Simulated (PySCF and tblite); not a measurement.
The numbers below are computed, except where a source is named.
5 constitutional isomers of C₄H₅F:

| isomer | SMILES |
| --- | --- |
| A | [F:1][C@@H:2]1[CH:3]=[CH:4][CH2:5]1 |
| B | [CH3:1][C@@H:2]1[CH:3]=[C:4]1[F:5] |
| C | [F:1][C:2]1=[CH:3][CH2:4][CH2:5]1 |
| D | [CH:1]#[C:2][C@H:3]([CH3:4])[F:5] |
| E | [CH3:1][C:2]#[C:3][CH2:4][F:5] |

Each isomer is a Boltzmann average at 298.15 K over at most 6 conformers: GFN2-xTB geometries, energies PBE0/def2-SVP (D3(BJ) added where defined), GFN2-xTB thermal terms. Programs: PySCF with density fitting and tblite.

Rank the isomers by free energy at 298.15 K.


| isomer | ΔG (kcal/mol) | ΔE, lowest conformer | conformers | largest weight % | rms dipole (D) |
| --- | --- | --- | --- | --- | --- |
| C | 0.0 | 0.0 | 1 | 100 | 1.47 |
| A | 3.9 | 4.3 | 1 | 100 | 1.78 |
| E | 10.2 | 13.8 | 1 | 100 | 2.16 |
| D | 14.7 | 17.4 | 1 | 100 | 1.80 |
| B | 28.5 | 30.3 | 1 | 100 | 1.05 |

ΔG is for one enantiomer.

Time and hardware: the calculation behind this (10 atoms in its input) took 77 s (wall time) on one thread of Arm Neoverse V1, with a peak memory of 0.56 GiB. The host was shared with other jobs, which can slow a run.
